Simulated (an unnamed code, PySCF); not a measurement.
Gas-phase reaction in SMILES: FC(F)=C(F)F [1,1,2,2-tetrafluoroethene] + 4 C (CH4) → C=C (C2H4) + 4 CF (CH3F) [fluoromethane]
Each molecule is optimised on its own at B3LYP-D3(BJ)/def2-TZVP (unnamed code). Frequencies are from the unnamed code or PySCF.

Quantity: bond separation energy (enthalpy at 298 K, with B3LYP-D3(BJ) rigid-rotor harmonic-oscillator terms), in kcal/mol. Correlated levels leave the core frozen unless marked. No spin-orbit coupling. Non-relativistic. Basis-set limits of correlation are two-point, X^-3; Hartree-Fock from the larger set. [CCSD(T)-MP2]/basis is that difference in the basis named.

From measured enthalpies of formation at 298 K: 15.0 kcal/mol (FC(F)=C(F)F -157.4, G2/97 table; C (CH4) -17.8, ATcT 1.112; C=C (C2H4) 12.6, ATcT 1.112; CF (CH3F) -56.5, ATcT 1.112). It holds spin-orbit effects, which the calculations lack, and core correlation, which the frozen-core levels lack. This is an older compilation, not checked against later work.

```
level                                                     program  bond separation energy (kcal/mol)  error against measurement
-------------------------------------------------  --------------  ---------------------------------  -------------------------
HF/aug-cc-pVDZ                                            unnamed                                5.2                       -9.8
HF-D3(BJ)/def2-TZVPD                                PySCF + dftd3                               10.6                       -4.4
HF-D4/def2-TZVPD                                    PySCF + dftd4                               11.6                       -3.4
RI-HF/aug-cc-pVQZ                                         unnamed                               10.4                       -4.6
PBE/def2-TZVPD                                            unnamed                               25.2                       10.2
PBE-D3(BJ)/def2-TZVPD                             unnamed + dftd3                               25.3                       10.3
revPBE/def2-TZVPD                                         unnamed                               22.5                        7.5
r2SCAN-D3(BJ)/def2-TZVPD                          unnamed + dftd3                               26.7                       11.7
PBE0/def2-SVP                                             unnamed                               35.1                       20.1
TPSSh-D3(BJ)/def2-TZVPD                             PySCF + dftd3                               18.1                        3.1
M06-2X/def2-TZVPD                                           PySCF                               19.6                        4.6
HSE06-D4/def2-TZVPD                               unnamed + dftd4                               23.8                        8.8
HSE06/def2-TZVPD                                          unnamed                               23.4                        8.4
LC-wPBE-D4/def2-TZVPD                             unnamed + dftd4                               23.7                        8.7
LC-wPBE/def2-TZVPD                                        unnamed                               23.2                        8.2
wB97X/def2-TZVPD                                          unnamed                               21.2                        6.2
MP2/cc-pVDZ                                               unnamed                               29.3                       14.3
SCS-MP2/6-31G                                             unnamed                               11.2                       -3.8
SCS-MP2/aug-cc-pVDZ                                       unnamed                               10.0                       -5.0
CCSD/6-31G                                                unnamed                                8.7                       -6.3
RI-MP2/CBS(cc-pVTZ,cc-pVQZ)+[CCSD(T)-MP2]/cc-pVTZ         unnamed                               18.1                        3.1
```
